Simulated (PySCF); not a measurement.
hydrogen isocyanide (CHN), SMILES [C-]#[NH+]. Atoms are numbered in the order given.

```xyz
3

C      0.0000     0.0000    -0.7382
N      0.0000     0.0000     0.4288
H      0.0000     0.0000     1.4274
```
Charge 0, spin multiplicity 1.

Geometry: r2SCAN-D4/def2-TZVPD.

All values below come from CAM-B3LYP/def2-TZVPD in PySCF.

Mulliken values depend strongly on the basis, most of all with diffuse functions as here. ESP charges are fitted to the potential on shells at 1.4 to 2.0 van der Waals radii. Atomic charges (e):

| atom | IAO | ESP fit | meta-Löwdin | Mulliken |
|---|---|---|---|---|
| C1 | … | -0.26 | -0.06 | -0.21 |
| N2 | … | -0.06 | -0.23 | -0.08 |
| H3 | … | 0.32 | 0.29 | 0.29 |

Task: What belongs in the gaps? (The exact figures need the calculation; the answer reports its results.)

Result: 
- C1, IAO: -0.03
- N2, IAO: -0.30
- H3, IAO: 0.33
